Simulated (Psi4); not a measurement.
**One shape, several levels: SCl2O2 (sulfuryl chloride)**

We compute a comparison of 3 runs (HF/3-21G, wB97X-V/cc-pVDZ, B3LYP/6-31G*) of SCl2O2 (sulfuryl chloride). 

The calculation is run with Psi4 1.11.

3 further runs of the same task are left out: 2 that didn't finish, 1 set aside as unsound or not needed.

## Step 1: Starting point

SCl2O2 has 5 atoms, charge 0, and is taken as a singlet. As SMILES, `O=S(=O)(Cl)Cl`. The S2–Cl4 distance was set to 4.428 Å, away from the relaxed value. At this shape a bond of the SMILES string is far longer than usual.

Bond lengths: O1–S2 1.415 Å, S2–O3 1.416 Å, S2–Cl5 2.013 Å. Angles: O1–S2–O3 123.0°, O1–S2–Cl5 107.8°, O3–S2–Cl5 107.8°.

## Step 2: The energy at HF/3-21G (run 1)

cl2o2s.json

```json
{
 "schema_name": "qcschema_input",
 "schema_version": 1,
 "molecule": {
  "schema_name": "qcschema_molecule",
  "schema_version": 2,
  "symbols": ["O", "S", "O", "Cl", "Cl"],
  "geometry": [1.95666589, 5.03941958, -3.21224906, 0.19052786, 4.7115521, -1.2303043, -2.29106049, 5.7072488, -1.31194047, -0.3960866, -3.48692265, 0.33996173, 1.81984972, 5.91644148, 1.98865518],
  "molecular_charge": 0,
  "molecular_multiplicity": 1,
  "fix_symmetry": "c1"
 },
 "driver": "energy",
 "model": {
  "method": "scf",
  "basis": "3-21G"
 },
 "keywords": {
  "puream": true,
  "e_convergence": 1e-09,
  "d_convergence": 1e-08,
  "scf_type": "pk",
  "scf_properties": ["LOWDIN_CHARGES", "MULLIKEN_CHARGES", "QUADRUPOLE"]
 }
}
```

Run with:

```sh
$ psi4 --qcschema cl2o2s.json -n 1 --memory 1600MB
```

stdout:

```text
[...]
  Running in c1 symmetry.
[...]
  Nuclear repulsion =  322.906335812876534
[...]
  Multiplicity = 1
[...]
  Nalpha       = 33
  Nbeta        = 33
[...]
    Number of basis functions: 57
[...]
   @RHF iter   1: -1458.18099539538275    5.53168e-01   1.25234e-02 ADIIS/DIIS
[...]
   @RHF iter  26: -1458.56083624777057   -1.52340e-11   8.70333e-09 DIIS
[...]
  @RHF Final Energy: -1458.56083624777057
   => Energetics <=
    Nuclear Repulsion Energy =            322.9063358128765344
    One-Electron Energy =               -2656.1788492908622175
    Two-Electron Energy =                 874.7116772302152867
    Total Energy =                      -1458.5608362477705668
[...]
 Multipole Moments:
 ------------------------------------------------------------------------------------
     Multipole            Electronic (a.u.)      Nuclear  (a.u.)        Total (a.u.)
 ------------------------------------------------------------------------------------
 L = 1.  Multiply by 2.5417464519 to convert [e a0] to [Debye]
 Dipole X            :          0.7301379           -0.3294665            0.4006715
 Dipole Y            :          0.2113531            1.8066674            2.0180205
 Dipole Z            :          1.5573525           -1.3714470            0.1859055
 Magnitude           :                                                    2.0657941
 L = 2.  Multiply by 1.3450342976 to convert [e a0^2] to [Debye ang]
 Quadrupole XX       :       -163.4020907          123.0188457          -40.3832450
 Quadrupole XY       :       -119.7449106          119.6839487           -0.0609619
[...]
```

The result, in JSON:

```text
{
 "driver": "energy",
 "model": {
  "method": "scf",
  "basis": "3-21G"
 },
 "success": true,
 "return_result": -1458.5608362477706,
 "properties": {
  "calcinfo_nbasis": 57,
  "calcinfo_nmo": 57,
  "calcinfo_nalpha": 33,
  "calcinfo_nbeta": 33,
  "calcinfo_natom": 5,
  "nuclear_repulsion_energy": 322.90633581287653,
  "return_energy": -1458.5608362477706,
  "scf_one_electron_energy": -2656.178849290862,
  "scf_two_electron_energy": 874.7116772302153,
  "scf_dipole_moment": [0.4006714789849206, 2.0180205165149103, 0.1859055235519924],
  "scf_total_energy": -1458.5608362477706,
  "scf_iterations": 26
 }
}
```

Wall time 1 s (1 thread of AMD EPYC 9R45 (Zen 5), shared host); peak memory 0.2 GiB.

## Step 3: The energy at wB97X-V/cc-pVDZ (run 2)

cl2o2s.dat

```
memory 1600 mb

molecule geom {
  0 1
  O      1.035423     2.666746    -1.699849
  S      0.100823     2.493246    -0.651049
  O     -1.212377     3.020146    -0.694249
  Cl    -0.209600    -1.845200     0.179900
  Cl     0.963023     3.130846     1.052351
  symmetry c1
}

set {
  basis                cc-pVDZ
  puream               true
  e_convergence        1e-09
  d_convergence        1e-08
  scf_type             pk
  dft_radial_points    99
  dft_spherical_points 590
}

energy("wb97x-v")
print_variables()
```

Run with:

```sh
$ psi4 -i cl2o2s.dat -o cl2o2s.out -n 1
```

cl2o2s.out:

```text
[...]
  Running in c1 symmetry.
[...]
  Nuclear repulsion =  322.906335693400251
[...]
  Multiplicity = 1
[...]
  Nalpha       = 33
  Nbeta        = 33
[...]
    Number of basis functions: 82
[...]
   @RKS iter   1: -1468.10844559795191    4.85525e-01   1.03742e-02 ADIIS/DIIS
[...]
   @RKS iter  59: -1468.53925416487618   -2.52385e-11   7.76425e-09 DIIS
[...]
  @RKS Final Energy: -1468.53925416487618
   => Energetics <=
    Nuclear Repulsion Energy =            322.9063356934002513
    One-Electron Energy =               -2666.9325101019212525
    Two-Electron Energy =                 949.6436818193938052
    DFT Exchange-Correlation Energy =     -74.4305638155373117
    Empirical Dispersion Energy =           0.0000000000000000
    VV10 Nonlocal Energy =                  0.2738022397883518
    Total Energy =                      -1468.5392541648761835
[...]
 Multipole Moments:
 ------------------------------------------------------------------------------------
     Multipole            Electronic (a.u.)      Nuclear  (a.u.)        Total (a.u.)
 ------------------------------------------------------------------------------------
 L = 1.  Multiply by 2.5417464519 to convert [e a0] to [Debye]
 Dipole X            :          0.7254074           -0.3294665            0.3959410
 Dipole Y            :          0.3759724            1.8066674            2.1826398
 Dipole Z            :          1.4888131           -1.3714470            0.1173662
 Magnitude           :                                                    2.2213646
[...]
```

It took 2 min on 1 thread of AMD EPYC 9R45 (Zen 5), shared host; peak memory 0.9 GiB.

## Step 4: The energy at B3LYP/6-31G(d) (Cartesian functions) (run 3)

run_ase.py

```python
import numpy as np
from ase.calculators.psi4 import Psi4
from ase import Atoms

atoms = Atoms(['O', 'S', 'O', 'Cl', 'Cl'], positions=[
    [1.035423, 2.666746, -1.699849],
    [0.100823, 2.493246, -0.651049],
    [-1.212377, 3.020146, -0.694249],
    [-0.209600, -1.845200, 0.179900],
    [0.963023, 3.130846, 1.052351],
])
calc = Psi4(atoms=atoms, method='b3lyp', basis='6-31G*', memory='1600MB', num_threads=1, charge=0, multiplicity=1, label='cl2o2s', reference='rks')
calc.psi4.set_options({'puream': False, 'e_convergence': 1e-09, 'd_convergence': 1e-08, 'scf_type': 'pk', 'dft_radial_points': 99, 'dft_spherical_points': 590})
atoms.calc = calc

print(f'energy: {atoms.get_potential_energy():.6f} eV')
```

Run with:

```sh
$ python run_ase.py
```

cl2o2s.dat:

```text
[...]
  Running in c1 symmetry.
[...]
  Nuclear repulsion =  322.906335693400251
[...]
  Multiplicity = 1
[...]
  Nalpha       = 33
  Nbeta        = 33
[...]
    Number of basis functions: 87
[...]
   @RKS iter   1: -1468.33133573646978    6.74128e-01   1.03899e-02 ADIIS/DIIS
[...]
   @RKS iter  91: -1468.82278831564167   -1.84173e-11   2.95197e-09 DIIS
[...]
  @RKS Final Energy: -1468.82278831564167
   => Energetics <=
    Nuclear Repulsion Energy =            322.9063356934002513
    One-Electron Energy =               -2667.1541231793576117
    Two-Electron Energy =                 955.4820413857149788
    DFT Exchange-Correlation Energy =     -80.0570422153994627
    Empirical Dispersion Energy =           0.0000000000000000
    VV10 Nonlocal Energy =                  0.0000000000000000
    Total Energy =                      -1468.8227883156416738
[...]
 Multipole Moments:
 ------------------------------------------------------------------------------------
     Multipole            Electronic (a.u.)      Nuclear  (a.u.)        Total (a.u.)
 ------------------------------------------------------------------------------------
 L = 1.  Multiply by 2.5417464519 to convert [e a0] to [Debye]
 Dipole X            :          0.6547659           -0.3294665            0.3252994
 Dipole Y            :         -0.1922111            1.8066674            1.6144564
 Dipole Z            :          1.5306313           -1.3714470            0.1591843
 Magnitude           :                                                    1.6545781
[...]
```

The script printed:

```text
energy: -39968.703894 eV
```

It took 27 s on 1 thread of AMD EPYC 9R45 (Zen 5), shared host; peak memory 0.8 GiB.

## Step 5: Overview of the runs

```csv
run,level,integration grid,Cartesian functions,energy (Eh),dipole moment (D),HOMO energy (eV),LUMO energy (eV),wall time
1,HF/3-21G,–,no,-1458.560836,5.25,-9.26,-5.76,1 s
2,wB97X-V/cc-pVDZ,99 radial × 590 angular,no,-1468.539254,5.65,-9.31,-5.80,2 min
3,B3LYP/6-31G* (Cartesian functions),99 radial × 590 angular,yes,-1468.822788,4.21,-8.07,-7.28,27 s
```

## Step 6: Results

| quantity | value |
| --- | --- |
| run 3: total energy | -1468.82279 Eh |
| run 3: dipole moment | 4.21 D |
| run 3: HOMO energy | -8.07 eV |
| run 3: LUMO energy | -7.28 eV |
| run 3: HOMO–LUMO gap | 0.79 eV |

In words: The dipole moment (its size) runs from 4.21 D (B3LYP/6-31G*) to 5.65 D (wB97X-V/cc-pVDZ). The two ends differ in method and basis. The HOMO–LUMO gap runs from 0.79 eV (B3LYP/6-31G*) to 3.52 eV (wB97X-V/cc-pVDZ). Totals of different functionals can't be ranked against each other. In runs 1, 2, 3 a closed-shell determinant meets a far-stretched bond, which it describes badly. All runs together took 2.5 min, the longest 2 min.
